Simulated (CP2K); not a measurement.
# C3H5O (SMILES [CH2]C1CO1): MNDO, part 2 of 2

CP2K 2026.2. Earlier steps stand in the parts before.

## Step 3: The quartet

Contents of molecule.pdb:

```
HETATM    1 C    MOL A   1      -0.050   1.285  -0.456  1.00  0.00           C
HETATM    2 C    MOL A   1       0.480   0.107   0.162  1.00  0.00           C
HETATM    3 C    MOL A   1      -0.299  -1.169   0.201  1.00  0.00           C
HETATM    4 O    MOL A   1      -0.141  -0.387   1.335  1.00  0.00           O
HETATM    5 H    MOL A   1      -1.091   1.521  -0.358  1.00  0.00           H
HETATM    6 H    MOL A   1       0.593   1.951  -0.995  1.00  0.00           H
HETATM    7 H    MOL A   1       1.561  -0.005   0.154  1.00  0.00           H
HETATM    8 H    MOL A   1       0.243  -2.109   0.184  1.00  0.00           H
HETATM    9 H    MOL A   1      -1.295  -1.192  -0.227  1.00  0.00           H
END
```

Contents of mol.inp:

```
&FORCE_EVAL
  METHOD QUICKSTEP
  &DFT
    CHARGE 0
    MULTIPLICITY 4
    LSD T
    # Quickstep
    &QS
      METHOD MNDO
      EPS_DEFAULT 1.0E-10
      &SE
        &COULOMB
          CUTOFF [angstrom] 50
          RC_RANGE [angstrom] 0
        &END
        &EXCHANGE
          CUTOFF [angstrom] 50
          RC_RANGE [angstrom] 0
        &END
      &END
    &END
    &POISSON
      PERIODIC NONE
      POISSON_SOLVER ANALYTIC
    &END
    &SCF
      SCF_GUESS ATOMIC
      EPS_SCF 1.0E-06
      MAX_SCF 150
      ADDED_MOS 8
      &DIAGONALIZATION
        ALGORITHM STANDARD
      &END
      &MIXING
        METHOD DIRECT_P_MIXING
        ALPHA 0.4
      &END
    &END
    # extra output
    &PRINT
      &MOMENTS
        PERIODIC F
        REFERENCE COM
        MAX_MOMENT 1
      &END
      &MO ON
        ENERGIES T
        OCCUPATION_NUMBERS T
        NDIGITS 6
        &EACH
          QS_SCF 0
        &END
        ADD_LAST NUMERIC
      &END
      &HIRSHFELD OFF
      &END
    &END
  &END
  &SUBSYS
    # vacuum box
    &CELL
      ABC [angstrom] 10.9 12.1 10.3
      PERIODIC NONE
    &END
    &TOPOLOGY
      COORD_FILE_NAME molecule.pdb
      COORD_FILE_FORMAT PDB
      CONN_FILE_FORMAT OFF
      &CENTER_COORDINATES
      &END
    &END
  &END
  # extra output
  &PRINT
    &FORCES ON
    &END
  &END
&END

&GLOBAL
  PROJECT mol
  RUN_TYPE ENERGY_FORCE
  PRINT_LEVEL MEDIUM
&END
```

Launch:

```console
OMP_NUM_THREADS=1 cp2k.psmp mol.inp > mol.out
```

The log of the run:

```text
CP2K| version string:                                       CP2K version 2026.2
 CP2K| Input file name                                                   mol.inp

 GLOBAL| Basis set file name                                           BASIS_SET
 GLOBAL| Potential file name                                           POTENTIAL
 GLOBAL| Coordinate file name                                       molecule.pdb
 GLOBAL| Method name                                                        CP2K
 GLOBAL| Project name                                                        mol
 GLOBAL| Run type                                                   ENERGY_FORCE
 GLOBAL| FFT library                                                       FFTW3
 GLOBAL| Diagonalization library                                       ScaLAPACK
 GLOBAL| Global print level                                               MEDIUM
 GLOBAL| Total number of message passing processes                             1
 GLOBAL| Number of threads for this process                                    1
 GLOBAL| CPU model name                                                  UNKNOWN

 CELL| Volume [angstrom^3]:                                          1358.467000
 CELL| Vector a [angstrom]:      10.900     0.000     0.000   |a| =    10.900000
 CELL| Vector b [angstrom]:       0.000    12.100     0.000   |b| =    12.100000
 CELL| Vector c [angstrom]:       0.000     0.000    10.300   |c| =    10.300000
 CELL| Angle (b,c), alpha [degree]:                                    90.000000
 CELL| Angle (a,c), beta  [degree]:                                    90.000000
 CELL| Angle (a,b), gamma [degree]:                                    90.000000
 CELL| Numerically orthorhombic:                                             YES
 CELL| Periodicity                                                          NONE

                                   2008 - 2015

 SEMIEMPIRICAL|                             Coulomb Integral cutoff/taper values
 SEMIEMPIRICAL| Cutoff [a.u.]                                             94.486
 SEMIEMPIRICAL| Taper  [a.u.]                                             94.486
 SEMIEMPIRICAL| Range  [a.u.]                                              0.000

 SEMIEMPIRICAL|                            Exchange Integral cutoff/taper values
 SEMIEMPIRICAL| Cutoff [a.u.]                                             94.486
 SEMIEMPIRICAL| Taper  [a.u.]                                             94.486
 SEMIEMPIRICAL| Range  [a.u.]                                              0.000

 ATOMIC KIND INFORMATION

  1. Atomic kind: C                                     Number of atoms:       3

     Orbital Basis Set                                             Carbon_STO-6G

       Number of orbital shell sets:                                           2
       Number of orbital shells:                                               2
       Number of primitive Cartesian functions:                               12
       Number of Cartesian basis functions:                                    4
       Number of spherical basis functions:                                    4
       Norm type:                                                              2

     AE Potential information for                                         Carbon
       Gaussian exponent of the core charge distribution:               3.373250
       Electronic configuration (s p d ...):                       2   2   0   0

  2. Atomic kind: O                                     Number of atoms:       1

     Orbital Basis Set                                             Oxygen_STO-6G

       Number of orbital shell sets:                                           2
       Number of orbital shells:                                               2
       Number of primitive Cartesian functions:                               12
       Number of Cartesian basis functions:                                    4
       Number of spherical basis functions:                                    4
       Norm type:                                                              2

     AE Potential information for                                         Oxygen
       Gaussian exponent of the core charge distribution:               3.753049
       Electronic configuration (s p d ...):                       2   4   0   0

  3. Atomic kind: H                                     Number of atoms:       5

     Orbital Basis Set                                           Hydrogen_STO-6G

       Number of orbital shell sets:                                           1
       Number of orbital shells:                                               1
       Number of primitive Cartesian functions:                                6
       Number of Cartesian basis functions:                                    1
       Number of spherical basis functions:                                    1
       Norm type:                                                              2

     AE Potential information for                                       Hydrogen
       Gaussian exponent of the core charge distribution:              12.500000
       Electronic configuration (s p d ...):                       1   0   0   0

 MOLECULE KIND INFORMATION

 All atoms are their own molecule, skipping detailed information

 TOTAL NUMBERS AND MAXIMUM NUMBERS

  Total number of            - Atomic kinds:                                   3
                             - Atoms:                                          9
                             - Shell sets:                                    13
                             - Shells:                                        13
                             - Primitive Cartesian functions:                 78
                             - Cartesian basis functions:                     21
                             - Spherical basis functions:                     21

  Maximum angular momentum of the orbital basis functions:                     1

 MODULE QUICKSTEP: ATOMIC COORDINATES IN ANGSTROM

   Atom Kind Element         X             Y             Z       Z(eff)     Mass
      1    1 C     6      5.267000      7.414000      4.524000   4.0000  12.0107
      2    1 C     6      5.797000      6.236000      5.142000   4.0000  12.0107
      3    1 C     6      5.018000      4.960000      5.181000   4.0000  12.0107
[... 5 lines of this table left out ...]
      9    3 H     1      4.022000      4.937000      4.753000   1.0000   1.0079

 SCF PARAMETERS         Density guess:                                    ATOMIC
                        --------------------------------------------------------
                        max_scf:                                             150
                        max_scf_history:                                       0
                        max_diis:                                              4
                        --------------------------------------------------------
                        eps_scf:                                        1.00E-06
                        eps_scf_history:                                0.00E+00
                        eps_diis:                                       1.00E-01
                        eps_eigval:                                     1.00E-05
                        --------------------------------------------------------
                        level_shift [a.u.]:                             0.000000
                        added MOs                                         8    8
                        --------------------------------------------------------
                        Mixing method:                           DIRECT_P_MIXING
                        --------------------------------------------------------
                        No outer SCF

 PW_GRID| Information for grid number                                          1
 PW_GRID| Cutoff [a.u.]                                                      1.0
 PW_GRID| spherical cutoff:                                                   NO
 PW_GRID|   Bounds   1             -4       4                Points:           9
 PW_GRID|   Bounds   2             -6       5                Points:          12
 PW_GRID|   Bounds   3             -4       4                Points:           9
 PW_GRID| Volume element (a.u.^3)   9.431         Volume (a.u.^3)      9167.3898
 PW_GRID| Grid span                                                    FULLSPACE

 POISSON| Solver                                                        ANALYTIC
 POISSON| Periodicity                                                       NONE

 Extrapolation method: initial_guess

 Spin 1

 Number of electrons:                                                         13
 Number of occupied orbitals:                                                 13
 Number of molecular orbitals:                                                21

 Spin 2

 Number of electrons:                                                         10
 Number of occupied orbitals:                                                 10
 Number of molecular orbitals:                                                18

 Number of orbital functions:                                                 21
 Number of independent orbital functions:                                     21

 SCF WAVEFUNCTION OPTIMIZATION

  Step     Update method      Time    Convergence         Total energy    Change
  ------------------------------------------------------------------------------
     1 P_Mix/Diag. 0.40E+00    0.0     0.39075596       -21.5279797864 -2.15E+01
     2 P_Mix/Diag. 0.40E+00    0.0     0.23755656       -23.7358638068 -2.21E+00
     3 P_Mix/Diag. 0.40E+00    0.0     0.14407163       -25.3532182820 -1.62E+00
     4 P_Mix/Diag. 0.40E+00    0.0     0.10636096       -26.4371126733 -1.08E+00
     5 P_Mix/Diag. 0.40E+00    0.0     0.08022334       -27.1315582841 -6.94E-01
     6 DIIS/Diag.  0.41E-02    0.0     0.08353537       -27.5657888714 -4.34E-01
     7 DIIS/Diag.  0.56E-02    0.0     0.03082281       -28.2582535927 -6.92E-01
     8 DIIS/Diag.  0.63E-02    0.0     0.02630911       -28.2545162887  3.74E-03
     9 DIIS/Diag.  0.61E-02    0.0     0.01508750       -28.2574912452 -2.97E-03
    10 DIIS/Diag.  0.56E-02    0.0     0.10118602       -28.2574556158  3.56E-05
    11 P_Mix/Diag. 0.40E+00    0.0     0.00459608       -28.2653625111 -7.91E-03
    12 DIIS/Diag.  0.65E-03    0.0     0.00729630       -28.2654560776 -9.36E-05
    13 DIIS/Diag.  0.13E-02    0.0     0.00834393       -28.2657546787 -2.99E-04
    14 DIIS/Diag.  0.19E-02    0.0     0.00431835       -28.2655518346  2.03E-04
    15 DIIS/Diag.  0.15E-02    0.0     0.00140385       -28.2656735017 -1.22E-04
    16 DIIS/Diag.  0.17E-02    0.0     0.01970877       -28.2656356448  3.79E-05
    17 DIIS/Diag.  0.11E-03    0.0     0.00022298       -28.2659228390 -2.87E-04
    18 DIIS/Diag.  0.85E-04    0.0     0.00026918       -28.2659231810 -3.42E-07
    19 DIIS/Diag.  0.72E-04    0.0     0.00061917       -28.2659236132 -4.32E-07
    20 DIIS/Diag.  0.46E-04    0.0     0.00051109       -28.2659242968 -6.84E-07
    21 DIIS/Diag.  0.25E-04    0.0     0.00021855       -28.2659245749 -2.78E-07
    22 DIIS/Diag.  0.17E-04    0.0     0.00038330       -28.2659246481 -7.32E-08
    23 DIIS/Diag.  0.35E-05    0.0     0.00004222       -28.2659247149 -6.68E-08
    24 DIIS/Diag.  0.20E-05    0.0     0.00000839       -28.2659247166 -1.66E-09
    25 DIIS/Diag.  0.12E-05    0.0     0.00000780       -28.2659247170 -3.80E-10
    26 DIIS/Diag.  0.67E-06    0.0     0.00000329       -28.2659247171 -1.87E-10
    27 DIIS/Diag.  0.53E-06    0.0     0.00000195       -28.2659247172 -4.77E-11
    28 DIIS/Diag.  0.44E-06    0.0     0.00000076       -28.2659247172 -2.44E-11

  *** SCF run converged in    28 steps ***

  Core-core repulsion energy [eV]:                           1509.06532693256031
  Core Hamiltonian energy [eV]:                             -1214.71974785150792
  Two-electron integral energy [eV]:                        -2127.00101324365414
  Electronic energy [eV]:                                   -2278.22025447333544

  Total energy [eV]:                                         -769.15492754077491

  Atomic reference energy [eV]:                               775.01268193914257
  Heat of formation [kcal/mol]:                               135.08303619367771

 MO| ALPHA EIGENVALUES AND OCCUPATION NUMBERS
 MO|
 MO|  Index      Eigenvalue [a.u.]        Eigenvalue [eV]             Occupation
 MO|      1              -1.708437             -46.488923               1.000000
 MO|      2              -1.212535             -32.994754               1.000000
 MO|      3              -0.995259             -27.082386               1.000000
[... 17 lines of this table left out ...]
 MO|     21               0.191836               5.220136               0.000000
 MO| Sum:                                                              13.000000
 MO| E(Fermi):           -0.254609 a.u.         -6.928253 eV
 MO| Band gap:            0.385260 a.u.         10.483445 eV

 MO| BETA EIGENVALUES AND OCCUPATION NUMBERS
 MO|
 MO|  Index      Eigenvalue [a.u.]        Eigenvalue [eV]             Occupation
 MO|      1              -1.672846             -45.520458               1.000000
 MO|      2              -1.150452             -31.305378               1.000000
 MO|      3              -0.940198             -25.584086               1.000000
[... 14 lines of this table left out ...]
 MO|     18               0.188745               5.136005               0.000000
 MO| Sum:                                                              10.000000
 MO| E(Fermi):           -0.426115 a.u.        -11.595172 eV
 MO| Band gap:            0.323339 a.u.          8.798492 eV

 POPULATION ANALYSIS

 # Atom  Element  Kind  Atomic population (alpha,beta)   Net charge  Spin moment
      1     C        1           2.595832     1.485801    -0.081633     1.110030
      2     C        1           2.473661     1.503207     0.023133     0.970454
      3     C        1           2.504722     1.486737     0.008541     1.017985
[... 5 lines of this table left out ...]
      9     H        3           0.457599     0.494783     0.047618    -0.037183
 # Total charge and spin        13.000000    10.000000    -0.000000

 SE_DIPOLE| Dipole type                                             non-periodic
 SE_DIPOLE| Moment [a.u.]          -0.11475549      -0.01003123       0.45429411
 SE_DIPOLE| Moment [Debye]         -0.29167933      -0.02549683       1.15470034
 SE_DIPOLE| Derivative [a.u.]       0.00000000       0.00000000       0.00000000

 ENERGY| Total FORCE_EVAL ( QS ) energy [hartree]            -28.265924717220223

 FORCES| Atomic forces [hartree/bohr]
 FORCES|   Atom     x               y               z               |f|
 FORCES|      1 -1.99019997E-02  3.96274725E-02 -2.43396984E-02   5.05850481E-02
 FORCES|      2  1.23665318E-01  1.58045457E-01  5.74615387E-02   2.08742199E-01
 FORCES|      3 -1.26359843E-01 -2.01485529E-01  4.02787084E-02   2.41216921E-01
[... 6 lines of this table left out ...]
 FORCES| Sum     2.22044605E-16  3.48679419E-16  1.27675648E-15
 FORCES| Total atomic force                                       1.34200903E-15

 MEMORY| Estimated peak process memory [MiB]                                 138

 -------------------------------------------------------------------------------
 ----                             MULTIGRID INFO                            ----
 -------------------------------------------------------------------------------
 total grid count     :           930              cutoff [a.u.]            1.00

 -------------------------------------------------------------------------------
 -                                                                             -
 -                                T I M I N G                                  -
 -                                                                             -
 -------------------------------------------------------------------------------
 SUBROUTINE                       CALLS  ASD         SELF TIME        TOTAL TIME
                                MAXIMUM       AVERAGE  MAXIMUM  AVERAGE  MAXIMUM
 CP2K                                 1  1.0    0.003    0.003    0.082    0.082
 qs_forces                            1  2.0    0.000    0.000    0.074    0.074
 qs_energies                          1  3.0    0.000    0.000    0.072    0.072
 scf_env_do_scf                       1  4.0    0.000    0.000    0.070    0.070
 scf_env_do_scf_inner_loop           28  5.0    0.002    0.002    0.070    0.070
 qs_scf_new_mos                      28  6.0    0.000    0.000    0.051    0.051
 calculate_dm_sparse                 56  7.0    0.000    0.000    0.033    0.033
 cp_dbcsr_plus_fm_fm_t               56  8.0    0.000    0.000    0.032    0.032
 dbcsr_multiply_generic              56  9.0    0.001    0.001    0.025    0.025
 rebuild_ks_matrix                   29  6.9    0.000    0.000    0.015    0.015
 build_se_fock_matrix                29  7.9    0.000    0.000    0.015    0.015
 qs_ks_update_qs_env                 28  6.0    0.000    0.000    0.015    0.015
 make_m2s                           112 10.0    0.001    0.001    0.013    0.013
 build_fock_matrix_coulomb           29  8.9    0.003    0.003    0.011    0.011
 dbcsr_finalize                    1003 11.1    0.002    0.002    0.008    0.008
 -------------------------------------------------------------------------------

 -------------------------------------------------------------------------------
```

Run time: 0.32 s. Hardware: 1 thread of Arm Neoverse V1, shared host.

## Step 4: What came out

What follows sums up all 2 parts.

Level: MNDO.

| quantity | value |
| --- | --- |
| doublet: total energy | -28.46327 Eh |
| doublet: dipole moment | 1.87 D |
| doublet: HOMO energy (highest over α and β) | -9.61 eV |
| doublet: heat of formation at this unrelaxed shape | 11.2 kcal/mol |
| doublet: largest force on an atom | 2.162 eV/Å |
| quartet: total energy | -28.26592 Eh |
| quartet: dipole moment | 1.19 D |
| quartet: HOMO energy (highest over α and β) | -6.93 eV |
| quartet: LUMO energy (lowest over α and β) | -2.80 eV |
| quartet: heat of formation at this unrelaxed shape | 135.1 kcal/mol |
| quartet: largest force on an atom | 12.404 eV/Å |
| vertical energy of the quartet above the doublet | 5.370 eV |

What this shows: At this shape the quartet lies 5.37 eV (518 kJ/mol) above the doublet. The largest force (doublet) is 2.16 eV/Å: the shape isn't a stationary point for this species at this level.
